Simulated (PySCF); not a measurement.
Structure problem from calculated spectra and properties.

Formula: C5H8O.

| Quantity | Value |
| --- | --- |
| Dipole | 3.04 D [PBE0/pcSseg-1] |
| Couplings | largest of the computed one-bond spin–spin couplings (means over like bonds): 13C–1H +136.7 (×4), 13C–1H +136.7 (×4), 13C–13C +38.9 (×2), 13C–13C +37.3 (×2), 17O–13C +33.7, 13C–13C +31.2 Hz [B3LYP/pcJ-1, spin–dipole term left out] |
| Rotational structure | rotational constants A, B, C: 6.675, 3.366, 2.421 GHz [PBE0-D3(BJ)/def2-SVP] |
| NMR, other nuclei | isotropic shieldings of nuclei other than C and H, by class: -326 (1 O) ppm [GIAO PBE0/pcSseg-1] |
| 13C NMR | chemical shifts (computed TMS as zero) by class: 220.2 (1 C), 39.9 (2 C), 25.7 (2 C) ppm [GIAO PBE0/pcSseg-1] |
| 1H NMR | chemical shifts (computed TMS as zero) by class: 1.96 (4 H), 1.75 (4 H) ppm [GIAO PBE0/pcSseg-1] |

Electronic properties: PySCF, gas phase, density fitting. Levels stand in brackets. Isolated species at its PBE0-D3(BJ)/def2-SVP geometry (one conformer only). NMR values are class means; diastereotopic atoms form classes of their own.

Problem. Propose a structure and show how it fits.

Solution. Numbering: `[O:1]=[C:2]1[CH2:3][CH2:4][CH2:5][CH2:6]1`. Its formula, C5H8O, gives 2 degrees of unsaturation: 1 ring and 1 π bond in the structure found. 5 carbons fall into 3 classes; from least to most shielded: ketone carbonyl carbon [C2] (220.2 ppm), sp3 carbon next to a carbonyl [C3/C6] (39.9 ppm, 2 C), ring CH2 carbon [C4/C5] (25.7 ppm, 2 C). Hydrogen classes from least to most shielded: 4 H on 2 like atoms (sp3 carbon next to a carbonyl), C3/C6 (1.96 ppm), 4 H on 2 ring CH2 carbons, C4/C5 (1.75 ppm). The other shieldings belong to: -326 ppm, ketone oxygen [O1]. The couplings run between: +136.7 Hz, ring CH2 carbon [C4] and its hydrogen (with 3 like pairs); +136.7 Hz, sp3 carbon next to a carbonyl [C3] and its hydrogen (with 3 like pairs); +38.9 Hz, ketone carbonyl carbon [C2] and sp3 carbon next to a carbonyl [C3] (with 1 like pair); +37.3 Hz, sp3 carbon next to a carbonyl [C3] and ring CH2 carbon [C4] (with 1 like pair); +33.7 Hz, ketone oxygen [O1] and ketone carbonyl carbon [C2]; +31.2 Hz, ring CH2 carbon [C4] and ring CH2 carbon [C5]. The optimised geometry has point group C2 and is an asymmetric top. Structure: cyclopentanone, `O=C1CCCC1`. Computed isomers that give other values at the same levels: `C[C@@H]1CCC1=O` (rotational constant A: 4.759 GHz; this holds for the one conformer computed); `O=CC1CCC1` (rotational constant A: 8.818 GHz; this holds for the one conformer computed); `C1C[C@@H]2O[C@@H]2C1` (rotational constant A: 5.768 GHz; this holds for the one conformer computed). The assignments are read from this structure; whether some other isomer fits the data as well wasn't checked.

Wall times with 14 atoms in the input: PBE0/pcSseg-1 NMR shielding, 32 s; PBE0-D3(BJ)/def2-SVP geometry optimisation (4 runs), 26 s to 2.7 min each; B3LYP/pcJ-1 indirect spin-spin coupling, 65 s. They ran on one thread of Arm Neoverse V1 or Arm Neoverse V2 (where recorded). This isn't a like-for-like benchmark. Some hosts were shared with other jobs.
